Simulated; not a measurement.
Reaction: C3H4 (SMILES C1=CC1) → C3H3 (SMILES [CH]1C=C1, doublet) + H (doublet) (the C-H bond breaks)
Each species at its own B3LYP-D3(BJ)/def2-TZVP minimum.

Total energies in hartree. Radicals and triplets start from unrestricted determinants; spin-orbit coupling is neglected. Correlated methods leave the cores frozen. No relativity. For partners of very few electrons the exact lower level stands in for a higher one.

```csv
species,HF/cc-pVTZ,CCSD(T)/cc-pVTZ,HF/cc-pVQZ,CCSD(T)/cc-pVQZ,CCSD(T)/cc-pVDZ,CCSDT(Q)/cc-pVDZ
1: C3H4 (SMILES C1=CC1),-115.86553,-116.39771,-115.87301,-116.43128,-116.27859,-116.28030
"2: C3H3 (SMILES [CH]1C=C1, doublet)",-115.23476,-115.72816,-115.24229,-115.76099,-115.61460,-115.61640
3: H (doublet),-0.49981,-0.49981,-0.49995,-0.49995,-0.49928,-0.49928
```

**Question.** Work out the bond dissociation energy (enthalpy at 298 K, B3LYP-D3(BJ) rigid-rotor harmonic-oscillator terms) in kJ/mol: take Hartree-Fock from cc-pVQZ, extrapolate the CCSD(T) correlation energy as X^-3 (X = 3, 4), and add CCSDT(Q) - CCSD(T) in cc-pVDZ. The further terms named in the bracket sum to -0.01114 hartree. 1 hartree = 2625.5 kJ/mol.

**Answer.** 
Species 1: correlation (64·(-0.55827) - 27·(-0.53218))/37 = -0.57731; step -0.00171; E1 = -115.87301 + (-0.57731) + (-0.00171) = -116.45203
Species 2: correlation (64·(-0.51870) - 27·(-0.49340))/37 = -0.53716; step -0.00180; E2 = -115.24229 + (-0.53716) + (-0.00180) = -115.78125
Species 3: correlation (64·(0.00000) - 27·(0.00000))/37 = 0.00000; step +0.00000; E3 = -0.49995 + (0.00000) + (+0.00000) = -0.49995
-1·E1 +1·E2 +1·E3 -0.01114 = 0.15969 hartree = 419.3 kJ/mol. From measured enthalpies of formation at 298 K: 100.6 kcal/mol (Active Thermochemical Tables 1.112 (ions: stationary electron), as tabulated in the package chemicals). The calculations leave out spin-orbit terms. The composite differs from it by -1.6 kJ/mol; core, relativistic and spin-orbit terms are not in it.
